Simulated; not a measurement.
The input, for the program:

```yaml
crystal:
  periodic: [false, false, false]
  atoms:
    - {symbol: B, position_ang: [0.000000, -0.081894, 0.000000]}
    - {symbol: H, position_ang: [0.000000, 0.439190, -1.091073]}
    - {symbol: H, position_ang: [0.000000, 0.439190, 1.091073]}
basis:
  gaussian: {orbitals: "6-31++G**"}
total_charge: -1
magnetization: {spin_polarized: true, initial_magnetization: 0}
hamiltonian: {xc: {name: PBE0}}
output: {orbitals: {seedname: orbitals}}
```

```sh
$ dft run in.yaml --threads 1 --pin off --events-out ev --progress --plain --max-ram 2393MiB
```

Log:

```
301 factors; their error is unknown
mean field evaluation 1: about -704.1696 eV, gradient 3.3e0 eV
mean field evaluation 2: about -704.2538 eV, gradient 1.6e0 eV
mean field evaluation 4: about -704.2803 eV, gradient 9.4e-2 eV
mean field evaluation 8: about -704.2626 eV, gradient 2.3e-3 eV
mean field evaluation 16: about -704.5703 eV, gradient 9.3e-1 eV
mean field evaluation 32: about -704.2626 eV, gradient 6.7e-4 eV
mean field evaluation 64: about -704.5858 eV, gradient 3.4e-6 eV
mean field -704.58581182 eV, -25.8930509989 hartree, gradient 3.4e-6 eV, S^2 0.838146; 8 other end points of the search recorded, 0 dependent functions left out
reference -704.58583663 eV, -25.8930519107 hartree; 4, 4 occupied and 27, 27 virtual orbitals, 301 factors
Total energy: -704.58583663 eV, -25.8930519107 hartree
```

Ran on 1 thread of Intel Xeon, shared host: 1.8 s wall, 0.15 GiB peak host memory.
